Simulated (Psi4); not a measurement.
Psi4 was given this input:
```
memory 2 GB

molecule {
1 3
B    -0.00140670    0.56005390    0.03773480
F     1.10620118   -0.15288980   -0.00904578
F    -1.10541968   -0.15825125   -0.01191800
}

set {
  basis cc-pvtz
  reference rohf
}

energy('scf')
print_variables()
```

Q: Predict the number of basis functions from HF/cc-pVTZ (Psi4 1.11).

A: 90

Q: Give the total energy at the level HF/cc-pVTZ.

A: -223.116359 Ha

Q: Give the nuclear repulsion energy at the level HF/cc-pVTZ.

A: 55.5144 Eh

These values belong to the state on which the SCF converged, which isn't shown to be the lowest.
